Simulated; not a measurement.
`NC=C=O`, charge 0, multiplicity 1.

**Question.** Give a relaxed structure at PBE0-D4/def2-TZVP. (Best estimate.)

**Answer.** Computed: 
Cartesian coordinates in Å:
```
N -0.743 0.847 -0.233
C -0.225 -0.294 0.449
C 0.918 -0.845 0.099
O 1.928 -1.309 -0.231
H -0.153 1.663 -0.156
H -0.956 0.671 -1.205
H -0.769 -0.733 1.278
```
Point group Cs.

Wall-clock time of a run on this molecule: PBE0-D4/def2-TZVP vibrational analysis, 47 s. It ran on 2 threads of Arm Neoverse V2. Shared host; development build.
